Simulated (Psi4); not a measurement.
**C3H9N (propylamine) at 3 levels**

Wanted: a comparison of 3 runs (B3LYP/def2-SVP, BHLYP/def2-SVP, M06-2X/def2-SVP) of C3H9N (propylamine). 

Program for the calculation: Psi4 1.11.

1 further run of the same task is left out (set aside as unsound or not needed).

## (1) The molecule

The species is C3H9N (13 atoms), meant as a singlet with charge 0. As SMILES, `CCCN`. The N4–H13 distance was set to 1.518 Å, away from the relaxed value. At this shape a bond of the SMILES string is far longer than usual.

Bond lengths: C1–C2 1.519 Å, C2–C3 1.526 Å, C3–N4 1.453 Å, C1–H5 1.092 Å, C1–H6 1.094 Å, C1–H7 1.093 Å, C2–H8 1.097 Å, C2–H9 1.096 Å, C3–H10 1.096 Å, C3–H11 1.095 Å, N4–H12 1.013 Å. Some angles: C1–C2–C3 113.6°, C2–C3–N4 116.6°, C1–C2–H8 109.8°, C1–C2–H9 109.6°, C3–C2–H8 108.9°, C3–C2–H9 108.5°, C2–C1–H5 111.5°, C2–C1–H6 111.0°, C2–C1–H7 111.6°, C2–C3–H10 109.2°. A long bond or contact: N4–H13 1.518 Å.

## (2) Energy and forces at B3LYP/def2-SVP (run 1)

calc.py

```python
import psi4

psi4.set_memory('1600 MB')
psi4.set_num_threads(1)
psi4.set_output_file('psi4.out', False)

geom = psi4.geometry("""
0 1
C
C 1 1.518831
C 2 1.526286 1 113.6233
N 3 1.452809 2 116.62752 1 -62.53009
H 1 1.092116 2 111.50658 3 -178.89163
H 1 1.094311 5 107.65391 2 -122.03706
H 1 1.093385 5 107.14288 6 -115.58528
H 2 1.097001 1 109.7653 5 58.8805
H 2 1.096181 8 106.16869 3 -116.68842
H 3 1.095981 4 107.63758 2 -123.02669
H 3 1.094647 10 106.00673 4 115.10083
H 4 1.013191 3 110.57257 11 66.5138
H 4 1.5181 12 106.94569 3 -120.89487
symmetry c1
no_reorient
no_com
""")

options = {'basis': 'def2-SVP', 'reference': 'rks', 'puream': True, 'e_convergence': 1e-09, 'd_convergence': 1e-08, 'scf_type': 'pk', 'dft_radial_points': 99, 'dft_spherical_points': 590}
psi4.set_options(options)

result = psi4.gradient('b3lyp')
print('gradient / Eh bohr^-1')
print(result.np.round(6))
```

The run is started by

```console
$ python calc.py
```

psi4.out:

```text
[...]
  Running in c1 symmetry.
[...]
  Nuclear repulsion =  131.952340675005047
[...]
  Multiplicity = 1
[...]
  Nalpha       = 17
  Nbeta        = 17
[...]
    Number of basis functions: 101
[...]
   @RKS iter   1:  -173.74953450500675   -1.24437e-01   9.59722e-03 DIIS/ADIIS
[...]
   @RKS iter  13:  -174.28002148644725   -1.33582e-12   1.37088e-09 DIIS
[...]
  @RKS Final Energy:  -174.28002148644725
   => Energetics <=
    Nuclear Repulsion Energy =            131.9523406750050469
    One-Electron Energy =                -494.8693233585574944
    Two-Electron Energy =                 210.0298371854080131
    DFT Exchange-Correlation Energy =     -21.3928759883028405
    Empirical Dispersion Energy =           0.0000000000000000
    VV10 Nonlocal Energy =                  0.0000000000000000
    Total Energy =                       -174.2800214864472537
[...]
 Multipole Moments:
 ------------------------------------------------------------------------------------
     Multipole            Electronic (a.u.)      Nuclear  (a.u.)        Total (a.u.)
 ------------------------------------------------------------------------------------
 L = 1.  Multiply by 2.5417464519 to convert [e a0] to [Debye]
 Dipole X            :         -0.5327964            0.4912156           -0.0415808
 Dipole Y            :         -1.2766207            1.7634201            0.4867994
 Dipole Z            :          1.8221167           -1.9457207           -0.1236040
 Magnitude           :                                                    0.5039649
[...]
  -Total Gradient:
     Atom            X                  Y                   Z
    ------   -----------------  -----------------  -----------------
       1       -0.000115378853    -0.001834605215    -0.000540372693
       2       -0.001555351054    -0.000507906287     0.000956610045
       3        0.006003300752     0.001201990482     0.016188403993
       4       -0.006213645309     0.035479224328     0.078904824411
       5       -0.000373994628    -0.005940540745     0.002285830145
       6       -0.004738376248     0.002872881107     0.002647436212
       7        0.004021752746     0.002375727672     0.002013378085
       8        0.004561326335    -0.003283377957    -0.002294085046
       9       -0.004544059848    -0.003359225418    -0.001998469805
      10       -0.005279957737     0.002758646384     0.000630464387
      11        0.002621748939     0.001097516488    -0.008259132699
      12        0.010303788011    -0.006623980193     0.008260743878
[...]
```

The script printed:

```text
gradient / Eh bohr^-1
[[-0.000115 -0.001835 -0.00054 ]
 [-0.001555 -0.000508  0.000957]
 [ 0.006003  0.001202  0.016188]
 [-0.006214  0.035479  0.078905]
 [-0.000374 -0.005941  0.002286]
 [-0.004738  0.002873  0.002647]
 [ 0.004022  0.002376  0.002013]
 [ 0.004561 -0.003283 -0.002294]
 [-0.004544 -0.003359 -0.001998]
 [-0.00528   0.002759  0.00063 ]
 [ 0.002622  0.001098 -0.008259]
 [ 0.010304 -0.006624  0.008261]
 [-0.004688 -0.024236 -0.098797]]
```

Wall time 77 s (1 thread of Intel Xeon Platinum 8375C at 2.90GHz (Ice Lake), shared host); peak memory 0.77 GiB.

## (3) A single-point energy at BHLYP/def2-SVP (run 2)

calc.in

```
memory 1600 MB

molecule {
  0 1
  C     -2.04172436    -0.34037936     0.81607067
  C     -0.00157603    -2.24994761     0.16090262
  C      2.63912725    -1.10401769    -0.01937725
  N      3.02633214     0.79477912    -1.96409441
  H     -3.89573466    -1.23478673     0.96422520
  H     -1.64355906     0.58086213     2.62416062
  H     -2.19101272     1.13625263    -0.62144399
  H     -0.45775592    -3.17383471    -1.63792768
  H      0.02809267    -3.75039015     1.58877968
  H      3.13536934    -0.24872764     1.80042901
  H      4.01428096    -2.61731037    -0.33231590
  H      2.57695527     0.09350176    -3.68809155
  H      1.34000479     3.07326160    -1.52274131
  units bohr
  symmetry c1
  no_reorient
  no_com
}

set {
  reference rks
  puream true
  e_convergence 1e-09
  d_convergence 1e-08
  scf_type pk
  dft_radial_points 99
  dft_spherical_points 590
}

E, wfn = energy("bhhlyp/def2-SVP", return_wfn=True)
oeprop(wfn, "MAYER_INDICES", "MULLIKEN_CHARGES", "DIPOLE")
```

The run is started by

```console
$ psi4 -n 1 calc.in calc.out
```

calc.out:

```text
[...]
  Running in c1 symmetry.
[...]
  Nuclear repulsion =  131.952344667327168
[...]
  Multiplicity = 1
[...]
  Nalpha       = 17
  Nbeta        = 17
[...]
    Number of basis functions: 101
[...]
   @RKS iter   1:  -173.82899166605924   -3.79065e-01   7.39306e-03 ADIIS/DIIS
[...]
   @RKS iter  13:  -174.15294208245939   -2.72848e-12   1.98337e-09 DIIS
[...]
  @RKS Final Energy:  -174.15294208245939
   => Energetics <=
    Nuclear Repulsion Energy =            131.9523446673271678
    One-Electron Energy =                -494.7829625203275441
    Two-Electron Energy =                 202.3810141541801499
    DFT Exchange-Correlation Energy =     -13.7033383836391529
    Empirical Dispersion Energy =           0.0000000000000000
    VV10 Nonlocal Energy =                  0.0000000000000000
    Total Energy =                       -174.1529420824593899
[...]
 Multipole Moments:
 ------------------------------------------------------------------------------------
     Multipole            Electronic (a.u.)      Nuclear  (a.u.)        Total (a.u.)
 ------------------------------------------------------------------------------------
 L = 1.  Multiply by 2.5417464519 to convert [e a0] to [Debye]
 Dipole X            :        -28.1319745           27.6659268           -0.4660477
 Dipole Y            :         22.4787713          -22.7437856           -0.2650143
 Dipole Z            :          8.8093876           -8.8280106           -0.0186229
 Magnitude           :                                                    0.5364512
[...]
  Mulliken Charges: (a.u.)
   Center  Symbol    Alpha    Beta     Spin     Total
       1     C     3.01350  3.01350  0.00000 -0.02701
       2     C     3.02512  3.02512  0.00000 -0.05024
       3     C     2.94299  2.94299  0.00000  0.11402
       4     N     3.68143  3.68143  0.00000 -0.36286
       5     H     0.48845  0.48845  0.00000  0.02311
       6     H     0.49177  0.49177  0.00000  0.01646
       7     H     0.49782  0.49782  0.00000  0.00435
       8     H     0.49779  0.49779  0.00000  0.00442
       9     H     0.49504  0.49504  0.00000  0.00992
      10     H     0.49264  0.49264  0.00000  0.01472
      11     H     0.48881  0.48881  0.00000  0.02239
[...]
```

It took 36 s on 1 thread of Intel Xeon Platinum 8375C at 2.90GHz (Ice Lake), shared host; peak memory 0.76 GiB.

## (4) A single-point energy at M06-2X/def2-SVP (run 3)

input.in

```
memory 1600 mb

molecule {
  0 1
  C     -1.080434    -0.180121     0.431846
  C     -0.000834    -1.190621     0.085146
  C      1.396566    -0.584221    -0.010254
  N      1.601466     0.420579    -1.039354
  H     -2.061534    -0.653421     0.510246
  H     -0.869734     0.307379     1.388646
  H     -1.159434     0.601279    -0.328854
  H     -0.242234    -1.679521    -0.866754
  H      0.014866    -1.984621     0.840746
  H      1.659166    -0.131621     0.952746
  H      2.124266    -1.385021    -0.175854
  H      1.363666     0.049479    -1.951654
  H      0.709100     1.626300    -0.805800
  units angstrom
  symmetry c1
}

set puream true
set e_convergence 1e-09
set d_convergence 1e-08
set scf_type pk
set dft_radial_points 99
set dft_spherical_points 590

e = energy("m06-2x/def2-SVP")
```

The run is started by

```console
$ psi4 -i input.in -o input.out -n 1
```

input.out:

```text
[...]
  Running in c1 symmetry.
[...]
  Nuclear repulsion =  131.952344655589542
[...]
  Multiplicity = 1
[...]
  Nalpha       = 17
  Nbeta        = 17
[...]
    Number of basis functions: 101
[...]
   @RKS iter   1:  -173.83960669454174   -2.68770e-01   7.50924e-03 ADIIS/DIIS
[...]
   @RKS iter  12:  -174.17095336887908   -7.16227e-12   5.80412e-09 DIIS
[...]
    Orbital Energies [Eh]
    ---------------------
    Doubly Occupied:
       1A    -14.761763     2A    -10.568759     3A    -10.543347
       4A    -10.540801     5A     -0.953950     6A     -0.846785
       7A     -0.739514     8A     -0.654805     9A     -0.534310
      10A     -0.523069    11A     -0.504819    12A     -0.457516
      13A     -0.432777    14A     -0.416197    15A     -0.393114
      16A     -0.374160    17A     -0.291984
[...]
  @RKS Final Energy:  -174.17095336887908
   => Energetics <=
    Nuclear Repulsion Energy =            131.9523446555895418
    One-Electron Energy =                -494.7713835222688772
    Two-Electron Energy =                 201.3539137851355747
    DFT Exchange-Correlation Energy =     -12.7058282873353452
    Empirical Dispersion Energy =           0.0000000000000000
    VV10 Nonlocal Energy =                  0.0000000000000000
    Total Energy =                       -174.1709533688790827
[...]
 Multipole Moments:
 ------------------------------------------------------------------------------------
     Multipole            Electronic (a.u.)      Nuclear  (a.u.)        Total (a.u.)
 ------------------------------------------------------------------------------------
 L = 1.  Multiply by 2.5417464519 to convert [e a0] to [Debye]
 Dipole X            :          2.0515055           -2.5260692           -0.4745637
 Dipole Y            :         -0.1687487           -0.0715484           -0.2402971
 Dipole Z            :         -0.8831387            0.8663870           -0.0167517
 Magnitude           :                                                    0.5321974
[...]
```

Wall time 74 s (1 thread of Intel Xeon Platinum 8375C at 2.90GHz (Ice Lake), shared host); peak memory 0.81 GiB.

## (5) The series

```csv
run,level,task,properties,energy (Eh),dipole moment (D),HOMO energy (eV),LUMO energy (eV),wall time
1,B3LYP/def2-SVP,gradient,–,-174.280021,1.28,-6.28,-0.80,77 s
2,BHLYP/def2-SVP,energy,"(mayer, mulliken, dipole)",-174.152942,1.36,-7.99,0.57,36 s
3,M06-2X/def2-SVP,energy,–,-174.170953,1.35,-7.95,0.52,74 s
```

## (6) What came out

| quantity | value |
| --- | --- |
| run 3: total energy | -174.17095 Eh |
| run 3: dipole moment | 1.35 D |
| run 3: HOMO energy | -7.95 eV |
| run 3: LUMO energy | 0.52 eV |
| run 3: HOMO–LUMO gap | 8.46 eV |

**Reading.** The dipole moment (its size) runs from 1.28 D (B3LYP/def2-SVP) to 1.36 D (BHLYP/def2-SVP). The HOMO–LUMO gap runs from 5.47 eV (B3LYP/def2-SVP) to 8.56 eV (BHLYP/def2-SVP). Totals of different functionals can't be ranked against each other. All runs together took 3.1 min, the longest 77 s.
